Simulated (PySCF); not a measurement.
Gas-phase reaction: 2 H₃SiOH + 2 CH₃COOH + C₂H₂ (acetylene) = 2 CH₃Si(OH)₃ + C₄H₆ (butadiene)

Computed with PySCF and rigid-rotor harmonic-oscillator thermochemistry at 1 bar. † marks an energy on the PBE0/def2-TZVP geometry and frequencies; other levels use their own. MP2 freezes the core. 6-31G* has spherical d functions here. All species are closed-shell singlets. B3LYP is the form with VWN-RPA correlation. No R ln 2 is added for the mirror-image form of CH₃Si(OH)₃. H₃SiOH, CH₃Si(OH)₃: computed as isolated molecules; such fragments, hydroxides, amides, oligomers or adducts are transient or little studied in the gas. MP2 isn't extrapolated to the basis-set limit; its ΔH°(298 K) is -663.6 kJ in def2-SVP and -804.0 kJ in def2-TZVPP. The harmonic model lacks anharmonicity and excited electronic states, which grow with temperature; levels with a mode under 35 cm⁻¹ are left out. Internal rotation in H₃SiOH, CH₃COOH, CH₃Si(OH)₃, C₄H₆ (butadiene) is treated as a harmonic vibration of one conformer, which makes the entropy rough.

| level | ΔE electronic, kJ | ΔH°(298 K), kJ | ΔS°(298 K), J/K | ΔG°(600 K), kJ |
|---|---|---|---|---|
| B3LYP/6-31G* | -696 | -654 | -304 | -474 |
| MP2/def2-TZVPP† | -847 | -804 | -310 | -621 |
| PBE0/def2-TZVP | -803 | -760 | -310 | -577 |
| r2SCAN/def2-TZVP† | -820 | -778 | -310 | -595 |
| ωB97X-V/def2-TZVP† | -797 | -754 | -310 | -572 |
ΔH° is lowest at MP2/def2-TZVPP† and highest at B3LYP/6-31G*. No reference value is set beside these.
